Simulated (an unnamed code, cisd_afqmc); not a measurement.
System: CH₄O, charge 0, singlet. CH4O (methanol, SMILES CO).
B3LYP-D3(BJ)/def2-TZVP minimum from the unnamed code:
```xyz
6

C     -0.0525     0.6636    -0.0008
O     -0.0399    -0.7570     0.0018
H     -1.0978     0.9691     0.0075
H      0.8740    -1.0577    -0.0054
H      0.4365     1.0833     0.8854
H      0.4213     1.0799    -0.8968
```
Charge 0, spin multiplicity 1.

Atomisation energy term by term, kcal/mol (programs: unnamed code, cisd_afqmc). UHF or UKS for unpaired electrons; spin-orbit terms are left out. Cores are frozen in correlated methods. Rows without X2C or -DK are non-relativistic. AFQMC/CISD: phaseless, guided by CISD from CCSD amplitudes; bars are statistical, one sigma. Outlying blocks are dropped, and bars are widened where a walk drifts. Over all cases where full CI ran beside it in this data, AFQMC minus full CI had a median of +0.1 mEh and passed +0.4 mEh in a tenth of the cases. CBS(X,Y): correlation extrapolated as X^-3, Hartree-Fock from the larger set (Q,5: extrapolated as (X+1)exp(-9√X)). A bracket is a step between two methods taken in the basis named. '+ core + X2C': CCSD(T) terms for core correlation (cc-pwCVTZ) and scalar relativity (cc-pVTZ-DK). Where a partner has so few electrons that a lower coupled-cluster level is exact, that level stands in.

```
term                                                basis  kcal/mol
-----------------------  --------------------------------  --------
Hartree-Fock                         CBS(cc-pVQZ,cc-pV5Z)    369.50
CCSD correlation                     CBS(cc-pVQZ,cc-pV5Z)    135.76
(T)                                  CBS(cc-pVQZ,cc-pV5Z)      7.06
CCSDT(Q) - CCSD(T)                                cc-pVTZ      0.02
core correlation                                cc-pwCVTZ      1.44
scalar relativity                         X2C, cc-pVTZ-DK     -0.47
minus zero-point energy  B3LYP-D3(BJ)/def2-TZVP, harmonic    -32.03
sum: D0                                                       481.3
```

The step beyond CCSD(T) by other levels: AFQMC/CISD in cc-pVDZ 0.49 ± 0.12; CCSDT(Q) in cc-pVDZ 0.41; AFQMC/CISD in cc-pVTZ 0.24 ± 0.16 kcal/mol.
